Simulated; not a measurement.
Input (B2PLYP/def2-TZVPD):

Input:
```yaml
crystal:
  periodic: [false, false, false]
  atoms:
    - {symbol: C, position_ang: [-0.00546747, -0.33997926, 0.73796613]}
    - {symbol: N, position_ang: [0.02394866, 0.91170238, -0.00302415]}
    - {symbol: C, position_ang: [-0.01251727, -0.34468226, -0.73569509]}
    - {symbol: H, position_ang: [-0.92089558, -0.54042672, 1.28685014]}
    - {symbol: H, position_ang: [-0.93314877, -0.54860096, -1.27450514]}
    - {symbol: H, position_ang: [0.90328267, -0.58837280, 1.27827652]}
    - {symbol: H, position_ang: [0.89102947, -0.59654704, -1.28307876]}
basis:
  gaussian:
    orbitals: def2-TZVPD
hamiltonian:
  xc: {name: B2PLYP}
magnetization: {spin_polarized: true, initial_magnetization: 1}
correlation: {electrons: outside_noble_gas}
```

Output:

```
Functional definition: B2PLYP
integrals: 0.15 GiB planned
1016 factors; integrals over basis functions are off by at most 7.7e-4 eV
mean field: 0.69 GiB planned
mean field evaluation 1: about -3617.0819 eV, gradient 2.4e1 eV
mean field evaluation 2: about -3617.1164 eV, gradient 2.4e1 eV
mean field evaluation 4: about -3619.9949 eV, gradient 1.7e0 eV
mean field evaluation 8: about -3620.0189 eV, gradient 3.8e-1 eV
mean field evaluation 16: about -3620.0198 eV, gradient 9.0e-5 eV
mean field -3620.01981836 eV, -133.0332745873 hartree, gradient 7.0e-6 eV, S^2 0.757314; 0 other end points of the search recorded, 0 dependent functions left out
3 core orbitals not correlated
reference -3620.01995976 eV, -133.0332797837 hartree; 9, 8 occupied and 135, 136 virtual orbitals, 1016 factors
second order -16.36428301 eV of doubles, -0.00000000 eV of singles
Total energy: -3624.43831618 eV, -133.1956513869 hartree
```

It need not be the lowest isomer of its formula.
